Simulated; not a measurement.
**Isomers**

Structures of C3H5N, closed shell, relaxed at PBE0-D4/def2-TZVP (vibrations not checked; lower isomers may exist, and structures with a doubtful reference or unclear bonds are left out). Computed with an electronic-structure code (basis: def2-TZVPP); correlated methods freeze the cores. B3LYP uses VWN-RPA correlation.

(1) Rank them by CCSD(T) energy, lowest first, and give each one's height above the lowest. Links in brackets join atoms within 1.22 times the sum of their covalent radii (1.1 for two metals). (An estimate is asked for; the value comes from the calculation.)
A.
C₃H₅N (CCC#N)
```
9
angstrom
C -0.3968 0.8227 -0.4400
C -0.1072 -0.3235 0.5245
C 0.9906 -1.1646 0.0731
N 1.8601 -1.8178 -0.2994
H -0.6689 0.4434 -1.4256
H -1.2237 1.4252 -0.0617
H 0.4759 1.4668 -0.5531
H -0.9893 -0.9581 0.6485
H 0.1475 0.0597 1.5167
```
B.
a complex of C₃H₃N (C=C1C=N1) + H₂
```
9
angstrom
C -0.2415 0.5823 -0.9242
C 0.4048 0.2717 0.1790
N 1.7037 0.1119 0.7817
C 0.6669 -0.1130 1.4866
H -1.3229 0.5747 -0.9458
H -0.6271 -2.4651 -0.1116
H 0.2983 0.8537 -1.8220
H -0.6794 -3.0837 0.3049
H 0.4290 -0.4178 2.4979
```
C.
C₃H₅N (C=CC=N)
```
9
angstrom
C -0.2475 1.4768 -1.1693
C -0.0203 0.8304 -0.0297
C 0.0750 -0.6242 0.0433
N 0.2880 -1.3251 1.0787
H -0.3164 2.5569 -1.2121
H -0.3724 0.9362 -2.1023
H -0.0532 -1.1540 -0.9061
H 0.1040 1.3776 0.9027
H 0.3911 -0.7267 1.9015
```
D.
C₃H₅N ([CH][NH][CH][CH2])
```
9
angstrom
C -0.1962 1.3726 -0.5825
C 0.0364 0.3725 0.2538
C 0.2352 -2.0480 0.6043
N 0.0222 -0.9838 -0.1268
H -0.4159 1.2024 -1.6311
H -0.1726 2.3961 -0.2357
H 0.2581 0.5162 1.3057
H -0.1844 -1.1306 -1.1103
H 0.4395 -1.6746 1.6298
```

(2) Do PBE-D4, r2SCAN-D4, PBE0-D4, B3LYP-D4, wB97M-V, HF, MP2 give the same order? (Judge from chemistry; the calculation decides.)

No T1 diagnostic of these runs exceeds 0.016. The restricted Hartree–Fock reference is unstable towards an unrestricted one at one or more of these structures.

For scale, one of the runs: CCSD(T)/def2-TZVPP, 194 basis functions, launched by `dft run in.yaml --threads 2 --pin off --events-out ev --progress --plain --max-ram 4352MiB`. Time: 79 s of wall clock on 2 CPU threads of an Arm Neoverse V1; the host was shared. Peak host memory: 2.3 GiB.

Answers

(1) The calculation gives: A (0.000 eV), C (0.943 eV), D (2.837 eV), B (3.889 eV). Heights count from the lowest.

(2) Computed: All do.
